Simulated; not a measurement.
Input for the program: U-CCSD(T)/cc-pVTZ on HF, a point of a bond scan (R = 2.958 Å).

Input:
```yaml
crystal:
  periodic: [false, false, false]
  atoms:
    - {symbol: F, position_ang: [-0.00000000, -0.00000000, -0.09245145]}
    - {symbol: H, position_ang: [0.00000000, 0.00000000, 2.86599495]}
basis:
  gaussian:
    orbitals: cc-pVTZ
correlation: {method: ccsd_t, electrons: outside_noble_gas}
scf: {omitted_lower_state_checks: [cluster_reference]}
magnetization: {spin_polarized: true, initial_magnetization: 0}
```

Program output:

```
WARN dft: RAYON_NUM_THREADS=1 ignored (pool sized by the plan → 1); use --threads N
Functional definition: HF
these checks for a lower state are left out or cut short: cluster_reference
integrals: 0.02 GiB planned
253 factors; integrals over basis functions are off by at most 1.0e-3 eV
mean field: 0.06 GiB planned
mean field evaluation 1: about -2707.9586 eV, gradient 2.9e1 eV
mean field evaluation 2: about -2707.9585 eV, gradient 2.9e1 eV
mean field evaluation 4: about -2709.9394 eV, gradient 1.4e1 eV
mean field evaluation 8: about -2712.4278 eV, gradient 4.6e0 eV
mean field evaluation 16: about -2712.4959 eV, gradient 1.2e-3 eV
mean field evaluation 32: about -2718.5651 eV, gradient 2.8e-3 eV
mean field evaluation 64: about -2718.5540 eV, gradient 1.2e-2 eV
mean field evaluation 96: about -2718.5578 eV, gradient 1.9e-1 eV
mean field evaluation 128: about -2718.5540 eV, gradient 2.6e-6 eV
mean field -2718.56505474 eV, -99.9054230521 hartree, gradient 3.3e-9 eV, S^2 1.000888; 12 other end points of the search recorded, 0 dependent functions left out
1 core orbitals not correlated
reference -2718.56505474 eV, -99.9054230521 hartree; 4, 4 occupied and 39, 39 virtual orbitals, 253 factors
second order -5.44429138 eV of doubles, -0.00000000 eV of singles
coupled cluster: 0.09 GiB planned
cycle   1  -5.67096528 eV  change   -2.3e-1 eV  update   2.4e-2
cycle   2  -5.74866432 eV  change   -7.8e-2 eV  update   7.2e-3
cycle   3  -5.75680056 eV  change   -8.1e-3 eV  update   3.3e-3
cycle   4  -5.75579828 eV  change    1.0e-3 eV  update   1.4e-3
cycle   5  -5.75602419 eV  change   -2.3e-4 eV  update   8.7e-4
cycle   6  -5.75639666 eV  change   -3.7e-4 eV  update   4.6e-4
cycle   7  -5.75630096 eV  change    9.6e-5 eV  update   3.3e-4
cycle   8  -5.75631598 eV  change   -1.5e-5 eV  update   2.5e-4
cycle   9  -5.75637388 eV  change   -5.8e-5 eV  update   2.1e-4
cycle  10  -5.75642646 eV  change   -5.3e-5 eV  update   1.4e-4
cycle  11  -5.75642878 eV  change   -2.3e-6 eV  update   3.6e-5
cycle  12  -5.75641127 eV  change    1.8e-5 eV  update   9.6e-6
cycle  13  -5.75640940 eV  change    1.9e-6 eV  update   4.2e-6
coupled cluster: 0.09 GiB planned
perturbative correction -0.09824418 eV, -0.0036104071 hartree
Total energy: -2724.41970832 eV, -100.1205776029 hartree
Checks for a lower state left out: cluster_reference
```

The run converged. Its determinant has ⟨S²⟩ = 1.00, a mixture of spin states.

Cost: around 1.0 core-seconds (rough).
